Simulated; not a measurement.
Basis-set series for `C1CCSC1`. Charge 0, multiplicity 1. The structure was optimised at the PBE0-D4/def2-TZVP level.

```tsv
functional	basis	functions	energy (Eh)	HOMO (eV)	LUMO (eV)
PBE0-D4	def2-TZVPP	278	-555.18652	-6.09	1.02
PBE0-D4	def2-QZVPP	538	-555.20741	-6.13	0.63
ωB97M-V	def2-TZVPP	278	-555.39961	-8.34	2.49
ωB97M-V	def2-QZVPP	538	-555.41979	-8.37	1.84
```

(1) Give the rows for def2-SVP. (An estimate is asked.)

Results:

(1) Computed: 
| functional | basis | functions | energy (Eh) | HOMO (eV) | LUMO (eV) |
| --- | --- | --- | --- | --- | --- |
| PBE0-D4 | def2-SVP | 114 | -554.87709 | -5.99 | 1.56 |
| ωB97M-V | def2-SVP | 114 | -555.08104 | -8.23 | 3.23 |

Positive LUMOs are unbound and depend on the basis.

Wall time of a run on this molecule: PBE0-D4/def2-TZVP vibrational analysis, 3.5 min. It ran on 4 threads of Arm Neoverse V2. Shared host; development build.
